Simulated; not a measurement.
A run for the program: R-wB97X-V/def2-TZVPPD on CH4O (SMILES CO) with ghost functions. Files ending in .json are basis or fitting sets from the Basis Set Exchange.

Input:
```yaml
crystal:
  periodic: [false, false, false]
  atoms:
    - {symbol: C, position_ang: [0.56061858, -0.27753152, -0.17024474]}
    - {symbol: O, position_ang: [-0.53156918, -0.25314928, 0.75536856]}
    - {symbol: H, position_ang: [0.20021335, -0.23209696, -1.20030305]}
    - {symbol: H, position_ang: [1.07562891, -1.22291512, -0.01576277]}
    - {symbol: H, position_ang: [1.26091662, 0.54109299, 0.01286204]}
    - {symbol: H, position_ang: [-1.01019897, 0.57794457, 0.66183339]}
basis:
  gaussian:
    orbitals: def2-TZVPPD.json
    ghost_atoms:
      - {symbol: Br, position_ang: [0.82409562, -0.40790875, 3.68244345]}
      - {symbol: H, position_ang: [0.13174349, -0.37410516, 2.39901666]}
hamiltonian:
  xc: {name: wB97X-V}
scf: {lower_state_search: off}
```

It printed:

```
WARN dft: RAYON_NUM_THREADS=2 ignored (pool sized by the plan → 2); use --threads N
Functional definition: wB97X-V
these checks for a lower state are left out or cut short: stability, starts, cluster_reference, orbital_swaps, neighbouring_geometries, increment
integrals: 0.17 GiB planned
1060 factors; their error is unknown
integrals: 0.21 GiB planned
290 factors; integrals over basis functions are off by at most 3.8e-5 eV
mean field: 1.34 GiB planned
mean field evaluation 1: about -3146.5567 eV, gradient 3.9e1 eV
mean field evaluation 2: about -3146.7640 eV, gradient 4.0e1 eV
mean field evaluation 4: about -3149.2908 eV, gradient 1.2e0 eV
mean field evaluation 8: about -3149.2876 eV, gradient 4.6e-1 eV
mean field evaluation 16: about -3149.2878 eV, gradient 7.7e-6 eV
mean field -3149.28783035 eV, -115.7341931013 hartree, gradient 7.7e-6 eV, S^2 0.000000; 0 other end points of the search recorded, 0 dependent functions left out
reference -3149.28782848 eV, -115.7341930325 hartree; 9, 9 occupied and 210, 210 virtual orbitals, 1060 factors
Total energy: -3149.28782848 eV, -115.7341930325 hartree
Checks for a lower state left out: stability, starts, cluster_reference, orbital_swaps, neighbouring_geometries, increment
```

The run converged.

Cost: around 2.9 core-seconds (rough).
